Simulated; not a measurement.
`CC=C=C=CC`, relaxed with RKS PBE-D4/def2-SVP in the Gaussian-basis code of the program from a rough embedded geometry. The force threshold is 0.03 eV/Å; the program also tests the step.

Charge 0, multiplicity 1.

Start:

```xyz
14

C    -1.199    2.071   -1.870
C    -0.251    1.775   -0.747
C    -0.076    0.580   -0.234
C     0.076   -0.576    0.238
C     0.250   -1.772    0.749
C     1.199   -2.073    1.869
H    -0.940    1.487   -2.754
H    -2.219    1.806   -1.591
H    -1.171    3.126   -2.128
H     0.313    2.607   -0.345
H    -0.316   -2.602    0.344
H     1.160   -3.126    2.134
H     0.952   -1.481    2.751
H     2.221   -1.822    1.584
```

Question: How much energy does the relaxation release, and in how many steps? (Estimate.)

Answer: the program gave: 23.61 kJ/mol, in 22 steps, 6 of them rejected.

Question: Which bonds change most? (Estimate.)

Answer: Computed: C1–H9 from 1.087 to 1.112 Å; C6–H12 from 1.087 to 1.112 Å; C2–H10 from 1.083 to 1.107 Å; C5–H11 from 1.083 to 1.107 Å.

Question: Give the relaxed structure. (Estimate.)

Answer: Computed: 
```xyz
14

C    -1.235    2.105   -1.897
C    -0.534    1.803   -0.603
C    -0.168    0.588   -0.190
C     0.174   -0.586    0.189
C     0.537   -1.801    0.602
C     1.234   -2.107    1.897
H    -1.413    1.189   -2.491
H    -2.214    2.599   -1.712
H    -0.641    2.814   -2.515
H    -0.309    2.666    0.055
H     0.309   -2.663   -0.056
H     0.629   -2.803    2.519
H     1.425   -1.189    2.486
H     2.205   -2.617    1.715
```
